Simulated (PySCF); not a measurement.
Molecule: SMILES C(=C)C(C)=O, C₄H₆O.

Numbering as in the mapped SMILES `[CH2:1]=[CH:2][C:3]([CH3:4])=[O:5]`. Each H is labelled by its parent atom. Ha(C1) is cis to C3; Hb(C1) is trans to C3.

Geometry PBE0-D3(BJ)/def2-SVP throughout; GIAO in PySCF 2.14.0 with density-fitted response routines, gas phase, one conformer, non-relativistic; equivalent atoms averaged; functional PBE0.

(1) How do the absolute shieldings σ depend on the basis set? (ppm; last column core-seconds on shared hosts with different chips, so compare them loosely)

(2) Which nucleus moves most, in ppm?

(3) Taking the largest basis, pcSseg-2 (264 functions), as the yardstick, rank the others by their worst heavy-atom deviation.

Answers

(1) 
```tsv
basis set	functions	C3	C2	C1	C4	O5	H(C2)	Hb(C1)	Ha(C1)	H(C4)	core-s
STO-3G	31	100.9	122.1	125.5	208.6	-326.1	26.11	26.63	26.82	30.27	3.4
6-31G	57	7.4	62.9	73.4	173.4	-363.6	26.00	26.21	26.24	30.17	6.3
pcSseg-0	57	-21.0	41.4	51.1	164.1	-474.3	26.47	26.26	26.34	30.20	5.7
6-31G*	82	8.2	60.7	69.8	170.1	-312.2	25.80	25.94	25.91	29.86	8.7
def2-SVP	100	0.9	54.9	65.8	170.2	-336.3	25.28	25.30	25.28	29.28	10
cc-pVDZ	100	4.2	56.7	68.4	172.5	-327.6	25.17	25.19	25.19	29.21	11
pcSseg-1	115	-15.2	36.9	48.4	158.8	-379.9	25.01	25.02	25.09	29.03	8.3
aug-cc-pVDZ	169	0.2	54.8	66.8	170.7	-301.5	24.86	25.05	25.01	29.08	24
6-311+G(2d,p)	171	-12.8	40.7	53.0	161.6	-342.7	25.05	25.32	25.23	29.29	22
def2-TZVP	191	-14.3	39.7	52.0	161.4	-352.0	25.02	25.28	25.17	29.27	27
cc-pVTZ	234	-11.7	41.5	53.5	162.5	-349.7	24.87	25.06	25.00	29.07	38
IGLO-III	235	-21.8	33.0	45.7	158.1	-360.4	24.92	25.15	25.06	29.12	36
pcSseg-2	264	-23.1	32.3	44.8	158.0	-365.1	24.77	24.99	24.92	29.00	20
```

(2) O5 (ketone oxygen): from -474.3 ppm with pcSseg-0 to -301.5 ppm with aug-cc-pVDZ. The smallest spread is 1.27 ppm, at H(C4). Proton shifts span only some 12 ppm, so a few tenths of a ppm matter as much there as several ppm in carbon.

(3) IGLO-III 4.7 ppm (235 functions), def2-TZVP 13.1 ppm (191 functions), pcSseg-1 14.7 ppm (115 functions), cc-pVTZ 15.4 ppm (234 functions), 6-311+G(2d,p) 22.4 ppm (171 functions), def2-SVP 28.8 ppm (100 functions), 6-31G 30.6 ppm (57 functions), cc-pVDZ 37.5 ppm (100 functions), 6-31G* 53.0 ppm (82 functions), aug-cc-pVDZ 63.7 ppm (169 functions), pcSseg-0 109.2 ppm (57 functions), STO-3G 124.0 ppm (31 functions).

A small basis that lands close on one nucleus may do so by chance; judge by the trend and by all nuclei.

Hardware for the timed runs behind this: one thread of Arm Neoverse N1 or Arm Neoverse V2 (where recorded). Some machines were shared with other jobs.
